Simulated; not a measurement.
Nudged elastic band run: CH6ClSi

input.yaml

```yaml
crystal:
  periodic: [false, false, false]
  atoms:
    - { symbol: H, position_ang: [1.04218, 0.602084, -0.142172] }
    - { symbol: Si, position_ang: [1.009875, 0.146319, -1.545153] }
    - { symbol: Cl, position_ang: [-0.647483, -1.089303, -1.797849] }
    - { symbol: C, position_ang: [-1.123997, -0.079382, 1.951966] }
    - { symbol: H, position_ang: [0.875885, 1.295268, -2.463127] }
    - { symbol: H, position_ang: [2.222242, -0.632197, -1.868408] }
    - { symbol: H, position_ang: [-0.458293, -0.677633, 2.555113] }
    - { symbol: H, position_ang: [-1.346811, 0.935692, 2.242877] }
    - { symbol: H, position_ang: [-1.573596, -0.500849, 1.066653] }
magnetization:
  spin_polarized: true
  initial_magnetization: 1
basis:
  gaussian: { orbitals: def2-mTZVP }
hamiltonian:
  xc: b3lyp
  dispersion: d4
neb:
  order_check: false
  images: 5
  f_tol: 0.05
  max_iterations: 60
  final_atoms:
    - { symbol: H, position_ang: [-0.20590005, 0.20093697, 1.03324835] }
    - { symbol: Si, position_ang: [1.04193545, 0.02050323, -1.95826823] }
    - { symbol: Cl, position_ang: [-0.25086942, -1.27164542, -2.95682062] }
    - { symbol: C, position_ang: [-0.84066089, 0.09374733, 1.91309597] }
    - { symbol: H, position_ang: [1.00180689, 1.33965772, -2.63926758] }
    - { symbol: H, position_ang: [2.40958375, -0.55623568, -2.00838425] }
    - { symbol: H, position_ang: [-0.33155041, -0.51994296, 2.65532802] }
    - { symbol: H, position_ang: [-1.04731766, 1.07706792, 2.33442382] }
    - { symbol: H, position_ang: [-1.77702566, -0.38409011, 1.62654451] }
  initial_path:
    images:
      - { positions_ang: [[1.04218, 0.602084, -0.142172], [1.009875, 0.146319, -1.545153], [-0.647483, -1.089303, -1.797849], [-1.123997, -0.079382, 1.951966], [0.875885, 1.295268, -2.463127], [2.222242, -0.632197, -1.868408], [-0.458293, -0.677633, 2.555113], [-1.346811, 0.935692, 2.242877], [-1.573596, -0.500849, 1.066653]] }
      - { positions_ang: [[0.67990973, 0.4175315, 0.00093301], [0.93397512, 0.11128288, -1.49569388], [-0.55924564, -1.1250873, -2.02842788], [-0.98214197, -0.03510617, 1.80649038], [0.82752024, 1.32438942, -2.29201711], [2.19082382, -0.5868998, -1.68125577], [-0.3325665, -0.62489298, 2.43223271], [-1.15678771, 0.98681519, 2.09704252], [-1.60148508, -0.46803374, 1.16059602]] }
      - { positions_ang: [[0.31763946, 0.23297901, 0.14403802], [0.85807524, 0.07624676, -1.44623477], [-0.47100829, -1.16087159, -2.25900676], [-0.84028694, 0.00916966, 1.66101477], [0.77915548, 1.35351084, -2.12090722], [2.15940564, -0.5416026, -1.49410353], [-0.20684001, -0.57215297, 2.30935241], [-0.96676441, 1.03793837, 1.95120804], [-1.62937416, -0.43521847, 1.25453904]] }
      - { positions_ang: [[-0.04463081, 0.04842651, 0.28714303], [0.78217536, 0.04121064, -1.39677565], [-0.38277093, -1.19665589, -2.48958563], [-0.69843192, 0.05344549, 1.51553915], [0.73079071, 1.38263226, -1.94979734], [2.12798746, -0.49630539, -1.3069513], [-0.08111351, -0.51941295, 2.18647212], [-0.77674112, 1.08906156, 1.80537356], [-1.65726324, -0.40240321, 1.34848206]] }
      - { positions_ang: [[-0.09838722, 0.09926333, 0.5358448], [0.86876205, 0.03430817, -1.58393984], [-0.33880376, -1.2216524, -2.64533063], [-0.74584157, 0.06687943, 1.64805809], [0.82112944, 1.36830741, -2.17962075], [2.22185289, -0.51628216, -1.54076228], [-0.16459248, -0.51958962, 2.34275742], [-0.8669333, 1.08506368, 1.98172365], [-1.69718405, -0.39629884, 1.44116954]] }
      - { positions_ang: [[-0.15214364, 0.15010015, 0.78454658], [0.95534875, 0.0274057, -1.77110404], [-0.29483659, -1.24664891, -2.80107563], [-0.79325123, 0.08031338, 1.78057703], [0.91146817, 1.35398257, -2.40944417], [2.31571832, -0.53625892, -1.77457326], [-0.24807145, -0.51976629, 2.49904272], [-0.95712548, 1.0810658, 2.15807373], [-1.73710486, -0.39019448, 1.53385703]] }
      - { positions_ang: [[-0.20590005, 0.20093697, 1.03324835], [1.04193545, 0.02050323, -1.95826823], [-0.25086942, -1.27164542, -2.95682062], [-0.84066089, 0.09374733, 1.91309597], [1.00180689, 1.33965772, -2.63926758], [2.40958375, -0.55623568, -2.00838425], [-0.33155041, -0.51994296, 2.65532802], [-1.04731766, 1.07706792, 2.33442382], [-1.77702566, -0.38409011, 1.62654451]] }
```

Launched with:

```bash
$ dft run input.yaml --threads 2 --pin off --max-ram 3072MiB --backend cpu --events-out ev --progress --plain --runs-dir out
```

Output, in part (warnings, iteration lines):

```
NEB end point (image 0): max|allowed force component| = 1.658e-2 eV/Å (the criterion of neb.relax_end_points is 1.000e-2)
NEB end point (image 6): max|allowed force component| = 1.661e-2 eV/Å (the criterion of neb.relax_end_points is 1.000e-2)
NEB iter   1: max|band force component| = 3.097e0 eV/Å  barrier→ = 0.6465 eV  barrier← = 1.3939 eV  Δτ_max = 0.2000 Å  (190 SCF iters)
NEB iter   2: max|band force component| = 1.767e0 eV/Å  barrier→ = 0.1540 eV  barrier← = 0.9015 eV  Δτ_max = 0.2000 Å  (147 SCF iters)
NEB iter   3: max|band force component| = 1.658e0 eV/Å  barrier→ = 0.0990 eV  barrier← = 0.8464 eV  Δτ_max = 0.1466 Å  (143 SCF iters)
NEB iter   4: max|band force component| = 6.118e-1 eV/Å  barrier→ = 0.2179 eV  barrier← = 0.9653 eV  Δτ_max = 0.0924 Å  (144 SCF iters)
NEB iter   5: max|band force component| = 1.353e0 eV/Å  barrier→ = 0.1644 eV  barrier← = 0.9118 eV  CI = image 3  Δτ_max = 0.2000 Å  (143 SCF iters)
NEB iter   6: max|band force component| = 1.252e1 eV/Å  barrier→ = 1.6617 eV  barrier← = 2.4091 eV  CI = image 2  Δτ_max = 0.1002 Å  (148 SCF iters)
NEB iter   7: max|band force component| = 1.242e1 eV/Å  barrier→ = 1.5668 eV  barrier← = 2.3142 eV  CI = image 2  Δτ_max = 0.2000 Å  (146 SCF iters)
NEB iter   8: max|band force component| = 8.271e0 eV/Å  barrier→ = 0.9827 eV  barrier← = 1.7302 eV  CI = image 2  Δτ_max = 0.2000 Å  (144 SCF iters)
NEB iter   9: max|band force component| = 6.589e0 eV/Å  barrier→ = 0.7903 eV  barrier← = 1.5378 eV  CI = image 2  Δτ_max = 0.1987 Å  (144 SCF iters)
NEB iter  10: max|band force component| = 5.059e0 eV/Å  barrier→ = 0.5752 eV  barrier← = 1.3227 eV  CI = image 2  Δτ_max = 0.1968 Å  (144 SCF iters)
NEB iter  11: max|band force component| = 4.220e0 eV/Å  barrier→ = 0.4624 eV  barrier← = 1.2098 eV  CI = image 2  Δτ_max = 0.1861 Å  (142 SCF iters)
NEB iter  12: max|band force component| = 3.522e0 eV/Å  barrier→ = 0.2800 eV  barrier← = 1.0274 eV  CI = image 2  Δτ_max = 0.1995 Å  (142 SCF iters)
NEB iter  13: max|band force component| = 2.290e0 eV/Å  barrier→ = 0.1916 eV  barrier← = 0.9390 eV  CI = image 3  Δτ_max = 0.2000 Å  (139 SCF iters)
NEB iter  14: max|band force component| = 2.005e0 eV/Å  barrier→ = 0.1583 eV  barrier← = 0.9057 eV  CI = image 3  Δτ_max = 0.1998 Å  (143 SCF iters)
NEB iter  15: max|band force component| = 1.353e0 eV/Å  barrier→ = 0.1143 eV  barrier← = 0.8617 eV  CI = image 3  Δτ_max = 0.1992 Å  (140 SCF iters)
NEB iter  16: max|band force component| = 7.426e-1 eV/Å  barrier→ = 0.1058 eV  barrier← = 0.8532 eV  CI = image 3  Δτ_max = 0.1998 Å  (141 SCF iters)
NEB iter  17: max|band force component| = 1.683e0 eV/Å  barrier→ = 0.3278 eV  barrier← = 1.0752 eV  CI = image 2  Δτ_max = 0.1003 Å  (144 SCF iters)
NEB iter  18: max|band force component| = 1.488e0 eV/Å  barrier→ = 0.2151 eV  barrier← = 0.9626 eV  CI = image 2  Δτ_max = 0.2000 Å  (139 SCF iters)
NEB iter  19: max|band force component| = 5.507e0 eV/Å  barrier→ = 0.9538 eV  barrier← = 1.7012 eV  CI = image 3  Δτ_max = 0.1002 Å  (139 SCF iters)
NEB iter  20: max|band force component| = 4.709e0 eV/Å  barrier→ = 0.7506 eV  barrier← = 1.4980 eV  CI = image 3  Δτ_max = 0.2000 Å  (144 SCF iters)
NEB iter  21: max|band force component| = 3.685e0 eV/Å  barrier→ = 0.5693 eV  barrier← = 1.3167 eV  CI = image 3  Δτ_max = 0.2000 Å  (139 SCF iters)
NEB iter  22: max|band force component| = 3.083e0 eV/Å  barrier→ = 0.5059 eV  barrier← = 1.2533 eV  CI = image 3  Δτ_max = 0.1995 Å  (141 SCF iters)
NEB iter  23: max|band force component| = 2.747e0 eV/Å  barrier→ = 0.4968 eV  barrier← = 1.2442 eV  CI = image 3  Δτ_max = 0.2000 Å  (140 SCF iters)
NEB iter  24: max|band force component| = 2.289e0 eV/Å  barrier→ = 0.4330 eV  barrier← = 1.1804 eV  CI = image 3  Δτ_max = 0.2000 Å  (140 SCF iters)
NEB iter  25: max|band force component| = 1.848e0 eV/Å  barrier→ = 0.3329 eV  barrier← = 1.0804 eV  CI = image 3  Δτ_max = 0.2000 Å  (141 SCF iters)
NEB iter  26: max|band force component| = 1.289e0 eV/Å  barrier→ = 0.0753 eV  barrier← = 0.8227 eV  CI = image 3  Δτ_max = 0.1990 Å  (140 SCF iters)
NEB iter  27: max|band force component| = 1.812e0 eV/Å  barrier→ = 0.2504 eV  barrier← = 0.9979 eV  CI = image 1  Δτ_max = 0.0993 Å  (142 SCF iters)
NEB iter  28: max|band force component| = 2.208e0 eV/Å  barrier→ = 0.2079 eV  barrier← = 0.9553 eV  CI = image 2  Δτ_max = 0.0512 Å  (142 SCF iters)
NEB iter  29: max|band force component| = 2.505e0 eV/Å  barrier→ = 0.1935 eV  barrier← = 0.9409 eV  CI = image 2  Δτ_max = 0.0996 Å  (144 SCF iters)
NEB iter  30: max|band force component| = 1.973e0 eV/Å  barrier→ = 0.0634 eV  barrier← = 0.8109 eV  CI = image 2  Δτ_max = 0.1906 Å  (143 SCF iters)
NEB iter  31: max|band force component| = 2.413e0 eV/Å  barrier→ = 0.1752 eV  barrier← = 0.9226 eV  CI = image 1  Δτ_max = 0.1021 Å  (142 SCF iters)
NEB iter  32: max|band force component| = 1.105e0 eV/Å  barrier→ = 0.0760 eV  barrier← = 0.8234 eV  CI = image 2  Δτ_max = 0.1970 Å  (134 SCF iters)
NEB iter  33: max|band force component| = 1.680e0 eV/Å  barrier→ = 0.0413 eV  barrier← = 0.7887 eV  CI = image 2  Δτ_max = 0.1945 Å  (139 SCF iters)
NEB iter  34: max|band force component| = 9.755e-1 eV/Å  barrier→ = 0.0285 eV  barrier← = 0.7759 eV  CI = image 2  Δτ_max = 0.1991 Å  (143 SCF iters)
NEB iter  35: max|band force component| = 4.601e-1 eV/Å  barrier→ = 0.0268 eV  barrier← = 0.7743 eV  CI = image 2  Δτ_max = 0.0733 Å  (136 SCF iters)
NEB iter  36: max|band force component| = 2.016e-1 eV/Å  barrier→ = 0.0261 eV  barrier← = 0.7736 eV  CI = image 2  Δτ_max = 0.0931 Å  (131 SCF iters)
NEB iter  37: max|band force component| = 4.631e-1 eV/Å  barrier→ = 0.0394 eV  barrier← = 0.7869 eV  CI = image 1  Δτ_max = 0.0480 Å  (137 SCF iters)
NEB iter  38: max|band force component| = 7.992e-1 eV/Å  barrier→ = 0.0595 eV  barrier← = 0.8070 eV  CI = image 2  Δτ_max = 0.0237 Å  (129 SCF iters)
NEB iter  39: max|band force component| = 7.766e-1 eV/Å  barrier→ = 0.0567 eV  barrier← = 0.8041 eV  CI = image 2  Δτ_max = 0.0472 Å  (125 SCF iters)
NEB iter  40: max|band force component| = 7.226e-1 eV/Å  barrier→ = 0.0512 eV  barrier← = 0.7986 eV  CI = image 2  Δτ_max = 0.0236 Å  (130 SCF iters)
NEB iter  41: max|band force component| = 6.784e-1 eV/Å  barrier→ = 0.0478 eV  barrier← = 0.7952 eV  CI = image 2  Δτ_max = 0.0473 Å  (126 SCF iters)
NEB iter  42: max|band force component| = 5.159e-1 eV/Å  barrier→ = 0.0400 eV  barrier← = 0.7874 eV  CI = image 2  Δτ_max = 0.0946 Å  (136 SCF iters)
NEB iter  43: max|band force component| = 1.418e0 eV/Å  barrier→ = 0.0755 eV  barrier← = 0.8229 eV  CI = image 1  Δτ_max = 0.0474 Å  (137 SCF iters)
NEB iter  44: max|band force component| = 1.177e0 eV/Å  barrier→ = 0.0572 eV  barrier← = 0.8046 eV  CI = image 1  Δτ_max = 0.0952 Å  (145 SCF iters)
NEB iter  45: max|band force component| = 6.329e-1 eV/Å  barrier→ = 0.0456 eV  barrier← = 0.7930 eV  CI = image 2  Δτ_max = 0.0923 Å  (145 SCF iters)
NEB iter  46: max|band force component| = 9.647e-1 eV/Å  barrier→ = 0.0536 eV  barrier← = 0.8011 eV  CI = image 1  Δτ_max = 0.0475 Å  (131 SCF iters)
NEB iter  47: max|band force component| = 4.885e-1 eV/Å  barrier→ = 0.0361 eV  barrier← = 0.7836 eV  CI = image 2  Δτ_max = 0.0945 Å  (130 SCF iters)
NEB iter  48: max|band force component| = 3.108e-1 eV/Å  barrier→ = 0.0252 eV  barrier← = 0.7726 eV  CI = image 1  Δτ_max = 0.0687 Å  (127 SCF iters)
NEB iter  49: max|band force component| = 2.461e-1 eV/Å  barrier→ = 0.0281 eV  barrier← = 0.7756 eV  CI = image 2  Δτ_max = 0.0904 Å  (134 SCF iters)
NEB iter  50: max|band force component| = 2.847e0 eV/Å  barrier→ = 0.1499 eV  barrier← = 0.8973 eV  CI = image 1  Δτ_max = 0.0451 Å  (129 SCF iters)
NEB iter  51: max|band force component| = 2.701e0 eV/Å  barrier→ = 0.1384 eV  barrier← = 0.8859 eV  CI = image 1  Δτ_max = 0.0908 Å  (131 SCF iters)
NEB iter  52: max|band force component| = 2.241e0 eV/Å  barrier→ = 0.1036 eV  barrier← = 0.8511 eV  CI = image 1  Δτ_max = 0.1807 Å  (130 SCF iters)
NEB iter  53: max|band force component| = 1.524e0 eV/Å  barrier→ = 0.0633 eV  barrier← = 0.8108 eV  CI = image 1  Δτ_max = 0.1997 Å  (130 SCF iters)
NEB iter  54: max|band force component| = 1.029e0 eV/Å  barrier→ = 0.0436 eV  barrier← = 0.7910 eV  CI = image 1  Δτ_max = 0.1399 Å  (142 SCF iters)
NEB iter  55: max|band force component| = 1.901e0 eV/Å  barrier→ = 0.0294 eV  barrier← = 0.7768 eV  CI = image 2  Δτ_max = 0.2000 Å  (138 SCF iters)
NEB iter  56: max|band force component| = 1.295e0 eV/Å  barrier→ = 0.1113 eV  barrier← = 0.8587 eV  CI = image 1  Δτ_max = 0.1981 Å  (142 SCF iters)
NEB iter  57: max|band force component| = 1.587e0 eV/Å  barrier→ = 0.0953 eV  barrier← = 0.8427 eV  CI = image 2  Δτ_max = 0.1338 Å  (137 SCF iters)
NEB iter  58: max|band force component| = 2.962e0 eV/Å  barrier→ = 0.2043 eV  barrier← = 0.9517 eV  CI = image 1  Δτ_max = 0.0669 Å  (142 SCF iters)
NEB iter  59: max|band force component| = 2.628e0 eV/Å  barrier→ = 0.1667 eV  barrier← = 0.9141 eV  CI = image 1  Δτ_max = 0.1321 Å  (133 SCF iters)
NEB iter  60: max|band force component| = 2.239e0 eV/Å  barrier→ = 0.1287 eV  barrier← = 0.8761 eV  CI = image 1  Δτ_max = 0.1997 Å  (135 SCF iters)
Error: NEB band did not converge after 60 iterations: max|band force component| = 2.24e0 eV/Å (threshold 5.0e-2); raise `neb.max_iterations` in a new run, which can start from the last band evaluated (`neb.initial_path`, with `crystal.atoms` and `neb.final_atoms` set to its first and last images), …
```

The run ended unconverged. The band didn't meet its force threshold, so its energies are provisional: the largest band force was still 2.24 eV/Å, and over the last iterations the top moved between 0.13 and 0.20 eV. Neighbouring images lie up to 2.3 Å apart, so the band is torn or far too coarse. Inner images lie below an end point, which means an intermediate or an end that isn't the lowest structure nearby.

Final band (atoms are numbered from 1 in the order of the input):

```csv
image,path coordinate (Å),energy (kJ/mol),H1–Si2 (Å),H1–C4 (Å)
0,0.00,0.0,1.48,3.09
1,1.21,12.4,1.46,2.88
2,3.47,2.3,1.48,2.94
3,5.72,-72.4,3.26,1.09
4,7.98,-73.2,3.31,1.09
5,10.24,-74.5,3.56,1.09
6,12.49,-72.1,3.25,1.09
```

Time of the run: 7.6 min on 2 threads of Intel(R) Xeon(R) Platinum 8488C (Sapphire Rapids), with other jobs on the host, peak memory 0.26 GiB.
